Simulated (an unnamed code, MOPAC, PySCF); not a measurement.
Noncovalent pair: CH4 (SMILES C) (first 5 atoms) with CH4 (SMILES C); geometry from B3LYP-D3(BJ)/def2-TZVP, rigid monomers moved along the line of their centres of mass till C1···C6 is 4.23 Å.
(charge 0, multiplicity 1):
```xyz
10

C      0.04221    -0.11212     0.06519
H     -0.06439    -1.09326     0.52546
H      0.07892    -0.21941    -1.01808
H     -0.80742     0.51079     0.34105
H      0.96165     0.35403     0.41628
C     -0.05486     0.14571     4.28528
H     -0.27111     1.10913     3.82603
H     -0.80611    -0.57921     3.97534
H      0.92926    -0.19426     3.96613
H     -0.07141     0.24664     5.36964
```

Interaction energies are E(AB) − E(A) − E(B) at the monomers' geometry in the complex; basis-set methods are counterpoise corrected. Rows marked so take none.

Rows in 3-21G, 6-31G* carry no dispersion term and start afresh at each structure (6-31G* with six Cartesian d functions). The state that PM6 reach isn't checked.

Codes used: unnamed code (Gaussian orbitals); MOPAC for PM6 (differences of heats of formation); PySCF for 3-21G rows, 6-31G* rows, the dispersion terms.

```json
[
 {"level": "PM6", "interaction energy (kcal/mol)": "-0.02"},
 {"level": "HF/3-21G (no counterpoise)", "interaction energy (kcal/mol)": "-0.04"},
 {"level": "r2SCAN/def2-TZVPPD", "interaction energy (kcal/mol)": "-0.16"},
 {"level": "r2SCAN-D3(BJ)/def2-TZVPPD", "interaction energy (kcal/mol)": "-0.36"},
 {"level": "B3LYP/3-21G (no counterpoise)", "interaction energy (kcal/mol)": "0.01"},
 {"level": "B3LYP/6-31G*", "interaction energy (kcal/mol)": "0.17"},
 {"level": "B3LYP-D3(BJ)/def2-TZVPPD", "interaction energy (kcal/mol)": "-0.30"},
 {"level": "PBE0/def2-TZVPPD", "interaction energy (kcal/mol)": "?"},
 {"level": "wB97X-V/def2-TZVPPD", "interaction energy (kcal/mol)": "-0.33"}
]
```

Q: Complete the blanks.

A: 
- PBE0/def2-TZVPPD, interaction energy (kcal/mol): -0.11

The unnamed code is a quantum-chemistry and plane-wave program.
